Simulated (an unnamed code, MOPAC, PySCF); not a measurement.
Molecule: C3H6O2 (charge 0, singlet). SMILES: O=C(CC)O
Geometry from a B3LYP-D3(BJ)/def2-TZVP (unnamed code) optimisation:
```
C
H 1 1.0935
H 1 1.0935 2 105.43
C 1 1.5070 2 107.32 3 -114.19
O 4 1.2029 1 126.18 2 -123.55
O 4 1.3557 5 122.34 1 -180.00
H 6 0.9700 4 106.89 5 0.00
C 1 1.5211 2 111.58 3 121.31
H 8 1.0897 1 111.03 2 -179.08
H 8 1.0897 9 107.47 1 121.61
H 8 1.0904 9 108.45 10 117.05
```

PM7 beside other levels, property by property. Set-up: PM7 with its own dispersion and hydrogen-bond terms; open shells spin-unrestricted; no dispersion term unless named; spin-orbit terms left out; 6-31G* and kin with 6d, 5d where marked; frozen cores in correlated levels; non-relativistic. Basis-set limits of correlation are two-point, X^-3; Hartree-Fock from the larger set. [CCSD(T)-MP2]/basis is that difference in the basis named. Ab initio and DFT rows: single points at B3LYP-D3(BJ) geometries (unnamed code), with unscaled harmonic terms from B3LYP/6-31G* (unnamed code) at its own minima, enthalpies of formation by atomisation with measured atoms. Semi-empirical rows: MOPAC heats of formation at their own minima for 298 K.

Measured values: CRC Handbook, as tabulated in the package chemicals; they hold spin-orbit and core effects, anharmonicity and other conformers. Coupled cluster (unnamed code) is a level with limits of its own, used here on species with T1 under 0.025 (0.045 for open shells) and stable references: (a) RI-MP2/CBS(aug-cc-pVTZ,aug-cc-pVQZ)+[CCSD(T)-MP2]/aug-cc-pVTZ; (b) RI-MP2/CBS(cc-pVTZ,cc-pVQZ)+[CCSD(T)-MP2]/cc-pVTZ.

```
property                                                                          PM7 (MOPAC)  PBE/6-31G* (unnamed code)  BP86/def2-SVP (PySCF)  wB97M-V/def2-TZVPD (unnamed code)           to compare with
--------------------------------------------------------------------------------  -----------  -------------------  ---------------------  ---------------------------  ------------------------
C-C bond dissociation enthalpy at 298 K, to [CH2]C (C2H5) + O=[C]O (kcal/mol)            64.7                 92.5                   89.8                         94.9  95.1 coupled cluster (a)
enthalpy of formation at 298 K (kcal/mol)                                              -106.7               -138.0                 -152.2                       -108.8           -108.9 measured
C-C bond dissociation enthalpy at 298 K, to [CH3] (CH3) + [CH2]C(=O)O (kcal/mol)         72.0                 87.3                   85.0                         86.9  87.4 coupled cluster (b)
```

As the rows show:
- C-C bond dissociation enthalpy at 298 K, to [CH2]C (C2H5) + O=[C]O: PM7 lies 30.4 kcal/mol below coupled cluster.
- enthalpy of formation at 298 K: PM7 lies 2.2 kcal/mol above the measured value.
- C-C bond dissociation enthalpy at 298 K, to [CH3] (CH3) + [CH2]C(=O)O: PM7 lies 15.4 kcal/mol below coupled cluster.

The properties are those with a value to compare with, at most eight drawn at random. No case is left out for the size of its miss. Left out are saddle points of the reference geometry, anions that the best level run finds unbound, excited spin states, species near biochemistry, 298 K rows of species without real B3LYP wavenumbers, cases with under five habitual levels, runs that failed or that the program found above a lower state of the same kind, table entries that another table contradicts, and a share of species set aside by lot.
